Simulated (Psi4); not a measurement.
# C3H5F (allyl fluoride): B3LYP/6-31G(d) (Cartesian functions)

What is the vertical ionisation energy of C3H5F (allyl fluoride) at B3LYP/6-31G* (Cartesian functions)? 

The calculation is run with Psi4 1.11.

1 further run of the same task is left out (set aside as unsound or not needed).

## (1) The molecule

C3H5F has 9 atoms, charge 0, and is taken as a singlet. As SMILES, `C=CCF`. The shape is that of a PBE0-D4/def2-TZVP optimisation. This is one conformer, not always the lowest.

Bond lengths: C1–C2 1.324 Å, C2–C3 1.486 Å, C3–F4 1.387 Å, C1–H5 1.084 Å, C1–H6 1.086 Å, C2–H7 1.087 Å, C3–H8 1.096 Å, C3–H9 1.094 Å. Some angles: C1–C2–C3 123.6°, C2–C3–F4 110.3°, C1–C2–H7 120.6°, C3–C2–H7 115.9°, C2–C1–H5 121.7°, C2–C1–H6 121.3°, C2–C3–H8 111.1°, C2–C3–H9 111.2°, F4–C3–H8 106.9°, F4–C3–H9 108.2°.

## (2) Energy and gradient at B3LYP/6-31G(d) (Cartesian functions)

Contents of c3h5f.xyz:

```xyz
9
C3H5F
C     -0.578000     1.122500    -0.608000
C      0.352500     0.215400    -0.353400
C      0.200500    -0.852800     0.668500
F      0.430500    -2.098200     0.102300
H     -0.422500     1.909200    -1.336700
H     -1.531700     1.114000    -0.089100
H      1.299800     0.230700    -0.886500
H      0.929800    -0.730800     1.477200
H     -0.806800    -0.852300     1.094700
```

Contents of c3h5f_ase.py:

```python
import numpy as np
from ase.calculators.psi4 import Psi4
from ase.io import read

atoms = read('c3h5f.xyz')
calc = Psi4(atoms=atoms, method='b3lyp', basis='6-31G*', memory='1600MB', num_threads=1, charge=0, multiplicity=1, label='calc')
calc.psi4.set_options({'puream': False, 'e_convergence': 1e-09, 'd_convergence': 1e-08, 'scf_type': 'pk', 'dft_radial_points': 99, 'dft_spherical_points': 590})
atoms.calc = calc

forces = atoms.get_forces()
print(f'energy: {atoms.get_potential_energy():.6f} eV')
print('forces / eV A^-1')
print(np.round(forces, 5))
```

The run is started by

```sh
$ python c3h5f_ase.py
```

calc.dat:

```text
[...]
  Running in c1 symmetry.
[...]
  Nuclear repulsion =  114.580608246719862
[...]
  Multiplicity = 1
[...]
  Nalpha       = 16
  Nbeta        = 16
[...]
    Number of basis functions: 70
[...]
   @RKS iter   1:  -216.92918744873629   -3.78115e-01   8.77624e-03 DIIS/ADIIS
[...]
   @RKS iter  11:  -217.13004932676603   -1.67688e-12   4.29228e-09 DIIS
[...]
    Orbital Energies [Eh]
    ---------------------
    Doubly Occupied:
       1A    -24.664051     2A    -10.258171     3A    -10.195570
       4A    -10.192228     5A     -1.173106     6A     -0.796217
       7A     -0.684963     8A     -0.574094     9A     -0.499463
      10A     -0.480664    11A     -0.465706    12A     -0.427425
      13A     -0.384911    14A     -0.333866    15A     -0.327350
      16A     -0.274100
[...]
  @RKS Final Energy:  -217.13004932676603
   => Energetics <=
    Nuclear Repulsion Energy =            114.5806082467198621
    One-Electron Energy =                -523.3387909549292090
    Two-Electron Energy =                 214.7615951500606570
    DFT Exchange-Correlation Energy =     -23.1334617686173303
    Empirical Dispersion Energy =           0.0000000000000000
    VV10 Nonlocal Energy =                  0.0000000000000000
    Total Energy =                       -217.1300493267660272
[...]
 Multipole Moments:
 ------------------------------------------------------------------------------------
     Multipole            Electronic (a.u.)      Nuclear  (a.u.)        Total (a.u.)
 ------------------------------------------------------------------------------------
 L = 1.  Multiply by 2.5417464519 to convert [e a0] to [Debye]
 Dipole X            :          1.2807806           -1.3622171           -0.0814365
 Dipole Y            :         -4.9282986            5.5635044            0.6352058
 Dipole Z            :         -0.0174256            0.2285317            0.2111061
 Magnitude           :                                                    0.6743027
[...]
  -Total Gradient:
     Atom            X                  Y                   Z
    ------   -----------------  -----------------  -----------------
       1        0.004817965540    -0.005516761948     0.001750405177
       2       -0.005150693715     0.001864277053     0.001295004521
       3        0.000259924080     0.001349208698    -0.003763363678
       4       -0.001673569372     0.006780867336     0.003518499994
       5        0.000571665533    -0.001764876150     0.001270801510
       6        0.001808569098    -0.000805080723    -0.000398894348
       7       -0.001650571073     0.000323526594     0.000638741238
       8       -0.000690963170    -0.001077903981    -0.002476381921
       9        0.001707593909    -0.001154216216    -0.001829006742
[...]
```

Standard output:

```text
energy: -5908.409590 eV
forces / eV A^-1
[[-0.24775  0.28368 -0.09001]
 [ 0.26486 -0.09586 -0.06659]
 [-0.01337 -0.06938  0.19352]
 [ 0.08606 -0.34869 -0.18093]
 [-0.0294   0.09075 -0.06535]
 [-0.093    0.0414   0.02051]
 [ 0.08488 -0.01664 -0.03285]
 [ 0.03553  0.05543  0.12734]
 [-0.08781  0.05935  0.09405]]
```

It took 16 s on 1 thread of Intel Xeon Platinum 8375C at 2.90GHz (Ice Lake), shared host; peak memory 1.2 GiB.

## (3) The doublet cation

Contents of job.in:

```
memory 1600 mb

molecule {
  1 2
  C     -1.09226170     2.12121757    -1.14895348
  C      0.66612846     0.40704701    -0.66782921
  C      0.37889009    -1.61155844     1.26328191
  F      0.81352710    -3.96502335     0.19331898
  H     -0.79840929     3.60786512    -2.52599691
  H     -2.89449351     2.10515490    -0.16837460
  H      2.45626602     0.43595982    -1.67524221
  H      1.75706735    -1.38101185     2.79150343
  H     -1.52463104    -1.61061358     2.06868319
  units bohr
  symmetry c1
}

set basis 6-31G*
set reference uks
set puream false
set e_convergence 1e-09
set d_convergence 1e-08
set scf_type pk
set dft_radial_points 99
set dft_spherical_points 590
set maxiter 200

E, wfn = gradient("b3lyp", return_wfn=True)
print_variables()
```

The run is started by

```sh
$ psi4 -n 1 job.in job.out
```

job.out, cut to the lines that bear on the results:

```text
[...]
  Running in c1 symmetry.
[...]
  Nuclear repulsion =  114.580608380919870
[...]
  Multiplicity = 2
[...]
  Nalpha       = 16
  Nbeta        = 15
[...]
    Number of basis functions: 70
[...]
   @UKS iter   1:  -216.62120308483409   -7.01308e-02   6.71634e-03 DIIS/ADIIS
[...]
   @UKS iter  16:  -216.75457675357350   -5.96856e-13   7.17011e-09 DIIS
[...]
   @S^2 Observed:                7.524350009E-01
[...]
  @UKS Final Energy:  -216.75457675357350
   => Energetics <=
    Nuclear Repulsion Energy =            114.5806083809198697
    One-Electron Energy =                -514.8064475404950144
    Two-Electron Energy =                 206.3291685346281952
    DFT Exchange-Correlation Energy =     -22.8579061286265848
    Empirical Dispersion Energy =           0.0000000000000000
    VV10 Nonlocal Energy =                  0.0000000000000000
    Total Energy =                       -216.7545767535735024
[...]
 Multipole Moments:
 ------------------------------------------------------------------------------------
     Multipole            Electronic (a.u.)      Nuclear  (a.u.)        Total (a.u.)
 ------------------------------------------------------------------------------------
 L = 1.  Multiply by 2.5417464519 to convert [e a0] to [Debye]
 Dipole X            :          0.9596235           -1.3622171           -0.4025936
 Dipole Y            :         -3.4357593            5.5635043            2.1277451
 Dipole Z            :         -0.3308947            0.2285317           -0.1023630
 Magnitude           :                                                    2.1679158
[...]
  -Total Gradient:
     Atom            X                  Y                   Z
    ------   -----------------  -----------------  -----------------
       1        0.060089898264    -0.063139891787     0.013608595655
       2       -0.068847796236     0.064839418230    -0.022614901398
       3        0.010182787088     0.016546421816     0.013039663029
       4       -0.003916715758    -0.013667173658    -0.000633323723
       5        0.000120440518    -0.002929392698     0.002806885069
       6        0.003635811496    -0.000697853153    -0.000232541044
       7       -0.000182072959     0.004123981216     0.006908537444
       8       -0.003783244196    -0.006732054821    -0.007943363023
       9        0.002700558495     0.001655416575    -0.004933783333
[...]
```

It took 32 s on 1 thread of Intel Xeon Platinum 8375C at 2.90GHz (Ice Lake), shared host; peak memory 1.2 GiB.

## (4) Summary of results

Level: B3LYP/6-31G* (Cartesian functions).

```
                                          quantity          value
                       singlet C3H5F: total energy  -217.13005 Eh
                      singlet C3H5F: dipole moment         1.71 D
                        singlet C3H5F: HOMO energy       -7.46 eV
                        singlet C3H5F: LUMO energy        0.10 eV
                      singlet C3H5F: HOMO–LUMO gap        7.56 eV
           singlet C3H5F: largest force on an atom     0.402 eV/Å
                      doublet cation: total energy  -216.75458 Eh
doublet cation: HOMO energy (highest over α and β)      -15.21 eV
 doublet cation: LUMO energy (lowest over α and β)      -12.93 eV
                              doublet cation: ⟨S²⟩          0.752
          doublet cation: largest force on an atom     5.000 eV/Å
vertical ionisation energy (to the doublet cation)      10.217 eV
```

**Reading.** Removing an electron at fixed nuclei costs 10.22 eV (986 kJ/mol). The largest force (singlet C3H5F) is 0.40 eV/Å: the shape isn't a stationary point for this species at this level. The negative HOMO energy of the first species, 7.46 eV, lies 2.76 eV below that difference.
